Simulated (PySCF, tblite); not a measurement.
# C₃H₄ClN: protonation, NMR shifts, part 2 of 2

tblite 0.8.0 and PySCF 2.14.0. Atoms count from 0. The steps go on from the part before.

### 11 Single point (C₃H₅ClN+): wB97X-D3(BJ)/def2-TZVP

Geometry: PBE0-D3(BJ)/def2-SVP.

The job: settings as JSON, then the geometry in Å.

```
{"job": {"kind": "sp", "xc": "wB97X", "basis": "def2-TZVP", "d3": "d3bj", "grid": 2}, "charge": 1, "multiplicity": 1}
N      2.557777     0.419213    -0.683991
C      1.537717    -0.021435    -0.398454
C      0.246519    -0.539385    -0.039018
C     -0.830292     0.554113     0.117783
Cl    -2.346785    -0.232953     0.536309
H      0.373520    -1.106018     0.902050
H     -0.042471    -1.265699    -0.821201
H     -0.963944     1.108065    -0.821593
H     -0.559036     1.257726     0.916735
H      3.471108     0.788012    -0.937195
```

Log:

```text
coarse grid: 9048 points
cycle   1  E = -632.0554878549  dE =  1.101e+00  |g| = 5.158e-01  |ddm| = 2.308e+00
cycle   2  E = -632.0870202238  dE = -3.153e-02  |g| = 4.993e-01  |ddm| = 1.014e+00
cycle   3  E = -632.1395988341  dE = -5.258e-02  |g| = 1.098e-01  |ddm| = 3.735e-01
cycle   4  E = -632.1415863222  dE = -1.987e-03  |g| = 4.649e-02  |ddm| = 8.884e-02
cycle   5  E = -632.1420153355  dE = -4.290e-04  |g| = 1.001e-02  |ddm| = 3.567e-02
cycle   6  E = -632.1420396967  dE = -2.436e-05  |g| = 2.654e-03  |ddm| = 1.240e-02
cycle   7  E = -632.1420424661  dE = -2.769e-06  |g| = 7.428e-04  |ddm| = 5.715e-03
final grid: 83224 points
cycle   8  E = -632.1256410462  dE = -3.984e-05  |g| = 4.823e-03  |ddm| = 4.788e-02
cycle   9  E = -632.1256426002  dE = -1.554e-06  |g| = 2.280e-03  |ddm| = 6.736e-03
cycle  10  E = -632.1256431836  dE = -5.833e-07  |g| = 4.774e-04  |ddm| = 1.714e-03
cycle  11  E = -632.1256432230  dE = -3.945e-08  |g| = 2.212e-04  |ddm| = 4.318e-04
cycle  12  E = -632.1256432330  dE = -1.002e-08  |g| = 5.670e-05  |ddm| = 2.368e-04
cycle  13  E = -632.1256432338  dE = -7.705e-10  |g| = 1.211e-05  |ddm| = 6.132e-05
converged SCF energy = -632.1256432338
```

Wall time 7.7 s (1 thread of Arm Neoverse V1, shared host); peak memory 0.64 GiB.

### 12 Single point (C₃H₄ClN): wB97X-D3(BJ)/def2-TZVP in toluene

Geometry: PBE0-D3(BJ)/def2-SVP.

The job: settings as JSON, then the geometry in Å.

```
{"job": {"kind": "sp", "xc": "wB97X", "basis": "def2-TZVP", "d3": "d3bj", "grid": 2, "solvent": "toluene"}, "charge": 0, "multiplicity": 1}
N      2.536747     0.409858    -0.795176
C      1.529964    -0.043530    -0.449309
C      0.246236    -0.579582    -0.013212
C     -0.787983     0.524684     0.168720
Cl    -2.338004    -0.169535     0.700236
H      0.386211    -1.124649     0.933502
H     -0.109819    -1.310701    -0.755952
H     -0.964929     1.061560    -0.772594
H     -0.465582     1.248909     0.928458
```

Log:

```text
final grid: 77856 points
cycle   1  E = -631.8257990467  dE = -2.945e-04  |g| = 3.254e-02  |ddm| = 1.024e-01
cycle   2  E = -631.8256215551  dE =  1.775e-04  |g| = 4.468e-02  |ddm| = 5.328e-02
cycle   3  E = -631.8260194259  dE = -3.979e-04  |g| = 2.318e-03  |ddm| = 2.560e-02
cycle   4  E = -631.8260213269  dE = -1.901e-06  |g| = 1.057e-03  |ddm| = 8.362e-03
cycle   5  E = -631.8260216640  dE = -3.371e-07  |g| = 2.015e-04  |ddm| = 3.177e-03
cycle   6  E = -631.8260216769  dE = -1.295e-08  |g| = 3.729e-05  |ddm| = 9.697e-04
cycle   7  E = -631.8260216777  dE = -7.722e-10  |g| = 8.144e-06  |ddm| = 3.622e-04
converged SCF energy = -631.8260216777
```

Wall time 6.1 s (1 thread of Arm Neoverse V1, shared host); peak memory 0.7 GiB.

### 13 Single point (C₃H₅ClN+): wB97X-D3(BJ)/def2-TZVP in toluene

Geometry: PBE0-D3(BJ)/def2-SVP.

The job: settings as JSON, then the geometry in Å.

```
{"job": {"kind": "sp", "xc": "wB97X", "basis": "def2-TZVP", "d3": "d3bj", "grid": 2, "solvent": "toluene"}, "charge": 1, "multiplicity": 1}
N      2.557777     0.419213    -0.683991
C      1.537717    -0.021435    -0.398454
C      0.246519    -0.539385    -0.039018
C     -0.830292     0.554113     0.117783
Cl    -2.346785    -0.232953     0.536309
H      0.373520    -1.106018     0.902050
H     -0.042471    -1.265699    -0.821201
H     -0.963944     1.108065    -0.821593
H     -0.559036     1.257726     0.916735
H      3.471108     0.788012    -0.937195
```

Log:

```text
final grid: 83224 points
cycle   1  E = -632.1863584360  dE = -8.689e-04  |g| = 1.766e-02  |ddm| = 1.867e-01
cycle   2  E = -632.1864291352  dE = -7.070e-05  |g| = 1.182e-02  |ddm| = 5.142e-02
cycle   3  E = -632.1864578963  dE = -2.876e-05  |g| = 2.992e-03  |ddm| = 1.187e-02
cycle   4  E = -632.1864604043  dE = -2.508e-06  |g| = 1.588e-03  |ddm| = 7.726e-03
cycle   5  E = -632.1864610440  dE = -6.397e-07  |g| = 5.360e-04  |ddm| = 2.853e-03
cycle   6  E = -632.1864611163  dE = -7.230e-08  |g| = 1.067e-04  |ddm| = 9.112e-04
cycle   7  E = -632.1864611210  dE = -4.646e-09  |g| = 3.047e-05  |ddm| = 2.716e-04
converged SCF energy = -632.1864611210
```

Wall time 6.8 s (1 thread of Arm Neoverse V1, shared host); peak memory 0.74 GiB.

### 14 Protonation: wB97X-D3(BJ)/def2-TZVP

This step combines the energies above: geometries from PBE0-D3(BJ)/def2-SVP, zero-point and thermal terms from PBE0-D3(BJ)/def2-SVP.

The job: settings as JSON, then the geometry in Å.

```
{"job": {"kind": "pa", "geom": {"xc": "PBE0", "basis": "def2-SVP", "d3": "d3bj", "grid": 1}, "hess": 1, "level": {"xc": "wB97X", "basis": "def2-TZVP", "d3": "d3bj", "solvents": ["toluene"]}}, "charge": 0, "multiplicity": 1}
N      2.536747     0.409858    -0.795176
C      1.529964    -0.043530    -0.449309
C      0.246236    -0.579582    -0.013212
C     -0.787983     0.524684     0.168720
Cl    -2.338004    -0.169535     0.700236
H      0.386211    -1.124649     0.933502
H     -0.109819    -1.310701    -0.755952
H     -0.964929     1.061560    -0.772594
H     -0.465582     1.248909     0.928458
```

Output (the driver's rows laid out field by field):

```text
protonation site by site, wB97X-D3(BJ)/def2-TZVP // PBE0-D3(BJ)/def2-SVP

row 1
  formula                 C3H5ClN
  charge                  1
  multiplicity            1
  smiles                  [NH+]#CCCCl
  kept                    yes
  pieces                  1
  point_group             Cs
  atom                    0
  element                 N
  electronic              801.93
  enthalpy                779.09
  free_energy             747.97
  solution                toluene 892.38
  share_gas               1.0
  share_solution          toluene 1.0
```

On 1 thread of Arm Neoverse V1, shared host: peak memory 0.74 GiB.

Energy given off on adding a proton (kJ/mol, gas phase, 298 K for the thermal columns):

```
site      product  electronic  enthalpy  free energy
  N0  [NH+]#CCCCl       801.9     779.1        748.0
```

Free energies in a continuum (kJ/mol, same sign; the bare proton is left unsolvated, so these are no solution acidities or basicities): toluene: N0 892.4.

### 15 NMR shifts: GIAO PBE0/pcSseg-1

The job: settings as JSON, then the geometry in Å.

```
{"job": {"kind": "nmr", "xc": "PBE0", "basis": "pcSseg-1", "pop": false}, "charge": 0, "multiplicity": 1}
N      2.536747     0.409858    -0.795176
C      1.529964    -0.043530    -0.449309
C      0.246236    -0.579582    -0.013212
C     -0.787983     0.524684     0.168720
Cl    -2.338004    -0.169535     0.700236
H      0.386211    -1.124649     0.933502
H     -0.109819    -1.310701    -0.755952
H     -0.964929     1.061560    -0.772594
H     -0.465582     1.248909     0.928458
```

Level: GIAO PBE0/pcSseg-1 NMR shielding, non-relativistic, gas phase.

Log:

```text
coarse grid: 8424 points
cycle   1  E = -631.1888071755  dE =  4.932e-01  |g| = 4.284e-01  |ddm| = 2.716e+00
cycle   2  E = -631.0253118499  dE =  1.635e-01  |g| = 9.660e-01  |ddm| = 1.186e+00
cycle   3  E = -631.2356023300  dE = -2.103e-01  |g| = 7.258e-02  |ddm| = 7.517e-01
cycle   4  E = -631.2366293052  dE = -1.027e-03  |g| = 3.535e-02  |ddm| = 1.045e-01
cycle   5  E = -631.2368801105  dE = -2.508e-04  |g| = 9.523e-03  |ddm| = 3.168e-02
cycle   6  E = -631.2369020739  dE = -2.196e-05  |g| = 1.572e-03  |ddm| = 8.228e-03
cycle   7  E = -631.2369025767  dE = -5.028e-07  |g| = 5.468e-04  |ddm| = 1.655e-03
final grid: 77856 points
cycle   8  E = -631.2646762977  dE = -2.112e-05  |g| = 5.919e-03  |ddm| = 1.778e-02
cycle   9  E = -631.2646743199  dE =  1.978e-06  |g| = 6.323e-03  |ddm| = 9.415e-03
cycle  10  E = -631.2646840547  dE = -9.735e-06  |g| = 1.007e-03  |ddm| = 5.440e-03
cycle  11  E = -631.2646842585  dE = -2.037e-07  |g| = 2.752e-04  |ddm| = 1.150e-03
cycle  12  E = -631.2646842708  dE = -1.233e-08  |g| = 1.351e-04  |ddm| = 2.418e-04
cycle  13  E = -631.2646842746  dE = -3.829e-09  |g| = 2.606e-05  |ddm| = 9.327e-05
cycle  14  E = -631.2646842748  dE = -1.481e-10  |g| = 4.781e-06  |ddm| = 1.992e-05
converged SCF energy = -631.2646842748

GIAO shielding tensors (ppm)
atom      isotropic    diamagn.    paramagn.     s11        s22        s33       span
  0 N      -43.697     338.759    -382.457   -220.128   -211.507    300.543    520.672
  1 C       63.760     259.770    -196.010    -51.889    -50.357    293.526    345.415
  2 C      162.332     248.377     -86.045    141.207    160.210    185.580     44.374
  3 C      140.263     245.178    -104.915    113.794    135.045    171.950     58.156
  4 Cl     841.784    1145.355    -303.570    665.127    780.923   1079.302    414.175
  5 H       28.949      27.852       1.097     24.096     29.259     33.492      9.396
  6 H       28.949      27.842       1.106     24.096     29.259     33.491      9.395
  7 H       27.840      28.459      -0.618     22.097     27.862     33.562     11.465
  8 H       27.840      28.464      -0.624     22.097     27.862     33.561     11.465
```

Wall time 5.5 s (1 thread of Arm Neoverse V1, shared host); peak memory 0.53 GiB.

Shifts follow as δ = σ(reference) − σ, with reference shieldings (ppm) from runs at the same level and on the same kind of geometry: 1H TMS 31.27, 13C TMS 184.4, 15N NH3 265.7, 35Cl HCl 943. The references are single molecules in the gas phase, so shifts against H2O, NH3, PH3, H3PO4 or CFCl3 are not on the usual liquid scales and can be off by tens of ppm. Atoms listed in one row are averaged.

```
 atoms                            environment  σ (ppm)  δ (ppm)  δ scaled to CDCl3
    C1                         nitrile carbon     63.8    120.6              116.6
    C3                   sp3 CH2 bonded to Cl    140.3     44.1               42.4
    C2                 sp3 CH2 α to a nitrile    162.3     22.1               20.9
H7, H8    hydrogen on an sp3 CH2 bonded to Cl    27.84     3.43               3.46
H5, H6  hydrogen on an sp3 CH2 α to a nitrile    28.95     2.32               2.41
    N0                       nitrile nitrogen    -43.7    309.4                  –
   Cl4                   chlorine bonded to C      842      101                  –
```

The scaled column applies a straight-line fit of computed shieldings to shifts measured in CDCl3, with any fitted terms for Cl, Br or S neighbours (root-mean-square error 0.21 ppm for H, 2.0 ppm for C).

### 16 NMR shifts (C3H5ClN+): GIAO PBE0/pcSseg-1

The job: settings as JSON, then the geometry in Å.

```
{"job": {"kind": "nmr", "xc": "PBE0", "basis": "pcSseg-1", "pop": false}, "charge": 1, "multiplicity": 1}
N      2.557777     0.419213    -0.683991
C      1.537717    -0.021435    -0.398454
C      0.246519    -0.539385    -0.039018
C     -0.830292     0.554113     0.117783
Cl    -2.346785    -0.232953     0.536309
H      0.373520    -1.106018     0.902050
H     -0.042471    -1.265699    -0.821201
H     -0.963944     1.108065    -0.821593
H     -0.559036     1.257726     0.916735
H      3.471108     0.788012    -0.937195
```

With the program's defaults for keys left out, this is: GIAO PBE0/pcSseg-1 NMR shielding, non-relativistic, gas phase.

Log:

```text
coarse grid: 9048 points
cycle   1  E = -631.5012182475  dE =  9.165e-01  |g| = 3.412e-01  |ddm| = 2.795e+00
cycle   2  E = -631.4849902500  dE =  1.623e-02  |g| = 4.746e-01  |ddm| = 1.135e+00
cycle   3  E = -631.5347610832  dE = -4.977e-02  |g| = 1.341e-01  |ddm| = 5.229e-01
cycle   4  E = -631.5382209196  dE = -3.460e-03  |g| = 4.959e-02  |ddm| = 1.099e-01
cycle   5  E = -631.5387162472  dE = -4.953e-04  |g| = 8.472e-03  |ddm| = 3.728e-02
cycle   6  E = -631.5387298715  dE = -1.362e-05  |g| = 3.686e-03  |ddm| = 8.486e-03
cycle   7  E = -631.5387331491  dE = -3.278e-06  |g| = 5.124e-04  |ddm| = 3.013e-03
final grid: 83224 points
cycle   8  E = -631.5656140952  dE = -2.266e-05  |g| = 5.936e-03  |ddm| = 2.020e-02
cycle   9  E = -631.5656116624  dE =  2.433e-06  |g| = 6.443e-03  |ddm| = 9.103e-03
cycle  10  E = -631.5656216768  dE = -1.001e-05  |g| = 1.360e-03  |ddm| = 5.732e-03
cycle  11  E = -631.5656220271  dE = -3.503e-07  |g| = 4.689e-04  |ddm| = 1.300e-03
cycle  12  E = -631.5656220696  dE = -4.253e-08  |g| = 1.105e-04  |ddm| = 2.680e-04
cycle  13  E = -631.5656220723  dE = -2.691e-09  |g| = 1.718e-05  |ddm| = 8.018e-05
cycle  14  E = -631.5656220724  dE = -6.548e-11  |g| = 4.916e-06  |ddm| = 1.469e-05
converged SCF energy = -631.5656220724

GIAO shielding tensors (ppm)
atom      isotropic    diamagn.    paramagn.     s11        s22        s33       span
  0 N      108.341     329.448    -221.106     10.611     11.833    302.580    291.969
  1 C       66.274     262.262    -195.988    -42.625    -40.675    282.123    324.748
  2 C      166.809     249.513     -82.704    140.896    164.532    195.000     54.104
  3 C      143.427     244.345    -100.918    117.943    142.708    169.630     51.687
  4 Cl     775.546    1144.165    -368.619    585.908    707.207   1033.523    447.615
  5 H       27.608      26.070       1.538     22.486     27.465     32.873     10.387
  6 H       27.620      25.987       1.634     22.471     27.531     32.860     10.389
  7 H       27.287      27.240       0.046     21.251     27.301     33.309     12.058
  8 H       27.283      27.267       0.017     21.266     27.271     33.313     12.048
  9 H       24.904      27.804      -2.900     18.477     18.507     37.728     19.251
```

Run time: 6.1 s. Hardware: 1 thread of Arm Neoverse V1, shared host; peak memory 0.56 GiB.

Shifts follow as δ = σ(reference) − σ, with reference shieldings (ppm) from runs at the same level and on the same kind of geometry: 1H TMS 31.27, 13C TMS 184.4, 15N NH3 265.7, 35Cl HCl 943. The references are single molecules in the gas phase, so shifts against H2O, NH3, PH3, H3PO4 or CFCl3 are not on the usual liquid scales and can be off by tens of ppm. Atoms listed in one row are averaged.

```
 atoms                           environment  σ (ppm)  δ (ppm)
    C1                 carbon bonded to C, N     66.3    118.1
    C3           carbon bonded to C, Cl, 2 H    143.4     41.0
    C2             carbon bonded to 2 C, 2 H    166.8     17.6
    H9    hydrogen on a nitrogen bonded to C    24.90     6.36
H7, H8  hydrogen on a carbon bonded to C, Cl    27.29     3.98
H5, H6    hydrogen on a carbon bonded to 2 C    27.61     3.65
    N0               nitrogen bonded to C, H    108.3    157.3
   Cl4                  chlorine bonded to C      776      168
```

### 17 Spectra of the species

The job: settings as JSON, then the geometry in Å.

```
{"job": {"kind": "pa", "geom": {"xc": "PBE0", "basis": "def2-SVP", "d3": "d3bj", "grid": 1}, "hess": 1, "level": {"xc": "wB97X", "basis": "def2-TZVP", "d3": "d3bj", "solvents": ["toluene"]}, "spectra": true}, "charge": 0, "multiplicity": 1}
N      2.536747     0.409858    -0.795176
C      1.529964    -0.043530    -0.449309
C      0.246236    -0.579582    -0.013212
C     -0.787983     0.524684     0.168720
Cl    -2.338004    -0.169535     0.700236
H      0.386211    -1.124649     0.933502
H     -0.109819    -1.310701    -0.755952
H     -0.964929     1.061560    -0.772594
H     -0.465582     1.248909     0.928458
```

Log:

```text
nmr N#CCCCl +0: GIAO PBE0/pcSseg-1 NMR shielding, non-relativistic, gas phase
nmr [NH+]#CCCCl +1: GIAO PBE0/pcSseg-1 NMR shielding, non-relativistic, gas phase
```

It took 12 s on 1 thread of Arm Neoverse V1, shared host; peak memory 0.56 GiB.

This step only lists the spectra that were run on the species above.

### 18 Outcome

This closing draws on all 2 parts.

```
                                                              quantity                  value
                             strongest single infrared mode (GFN2-xTB)  2417 cm⁻¹, 206 km/mol
                                          zero-point energy (GFN2-xTB)          39.9 kcal/mol
                                                           point group                     Cs
                                  rotational constants (main isotopes)  27.32, 1.50, 1.45 GHz
                                 surface potential, least and greatest     -1.61 V and 1.52 V
                    proton affinity (−ΔH), N0 (wB97X-D3(BJ)/def2-TZVP)           779.1 kJ/mol
                                13C shifts against TMS (PBE0/pcSseg-1)  120.6, 44.1, 22.1 ppm
1H shifts against TMS (PBE0/pcSseg-1, means over atoms taken as alike)         3.43, 2.32 ppm
                                15N shifts against NH3 (PBE0/pcSseg-1)              309.4 ppm
                               35Cl shifts against HCl (PBE0/pcSseg-1)                101 ppm
```

All 21 modes are real, so the xTB geometry is a minimum. The strongest single mode, at 2417 cm⁻¹, moves mainly C1 and N0. Unscaled tight-binding wavenumbers are off by several per cent, some by more. Its intensities can rank the bands wrongly. The optimisation took 2 steps and gained 0.028 eV; among the close pairs (by a distance rule), C1–C2 changed most, from 1.443 to 1.458 Å (PBE0/def2-SVP). The proton affinity (−ΔH) at N0 is 779.1 kJ/mol at wB97X-D3(BJ)/def2-TZVP; zero-point and thermal terms move it by -22.8 kJ/mol from the electronic value. C1 (nitrile carbon) lies farthest downfield among carbon, at 120.6 ppm; typical of a nitrile. H7, H8 (mean) (hydrogen on an sp3 CH2 bonded to Cl) lies farthest downfield among hydrogen, at 3.43 ppm; its carbon carries Cl, which withdraws density. At PBE0/pcSseg-1: Shielding is most anisotropic at N0 (span 521 ppm, paramagnetic term -382 ppm).
